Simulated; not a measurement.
Input for the program: R-PBE0/def2-TZVPPD on SiH4 (SMILES [SiH4]) with ghost functions. Files ending in .json are basis or fitting sets from the Basis Set Exchange.

Input:
```yaml
crystal:
  periodic: [false, false, false]
  atoms:
    - {symbol: Si, position_ang: [-0.17786572, -0.08132707, 3.25419089]}
    - {symbol: H, position_ang: [-0.31464732, 1.38828997, 3.33470284]}
    - {symbol: H, position_ang: [-1.15899545, -0.62873967, 2.29142898]}
    - {symbol: H, position_ang: [-0.41559670, -0.67769408, 4.58898788]}
    - {symbol: H, position_ang: [1.19066614, -0.43091569, 2.80763191]}
basis:
  gaussian:
    orbitals: def2-TZVPPD.json
    ghost_atoms:
      - {symbol: Cl, position_ang: [0.62551507, 1.13809305, -0.22468063]}
      - {symbol: H, position_ang: [1.11864222, -0.03363166, -0.05764518]}
hamiltonian:
  xc: {name: PBE0}
scf: {lower_state_search: off}
```

Output:

```
WARN dft: RAYON_NUM_THREADS=2 ignored (pool sized by the plan → 2); use --threads N
Functional definition: PBE0
these checks for a lower state are left out or cut short: stability, starts, cluster_reference, orbital_swaps, neighbouring_geometries, increment
integrals: 0.08 GiB planned
933 factors; their error is unknown
mean field: 0.71 GiB planned
mean field evaluation 1: about -7938.8134 eV, gradient 8.9e0 eV
mean field evaluation 2: about -7939.0417 eV, gradient 4.0e0 eV
mean field evaluation 4: about -7939.0888 eV, gradient 8.5e-2 eV
mean field evaluation 8: about -7939.1036 eV, gradient 3.0e-4 eV
mean field -7939.10362761 eV, -291.7566769968 hartree, gradient 3.8e-6 eV, S^2 0.000000; 0 other end points of the search recorded, 0 dependent functions left out
reference -7939.10365527 eV, -291.7566780136 hartree; 9, 9 occupied and 175, 175 virtual orbitals, 933 factors
Total energy: -7939.10365527 eV, -291.7566780136 hartree
Checks for a lower state left out: stability, starts, cluster_reference, orbital_swaps, neighbouring_geometries, increment
```

The run converged.

Cost: around 1.9 core-seconds (rough).
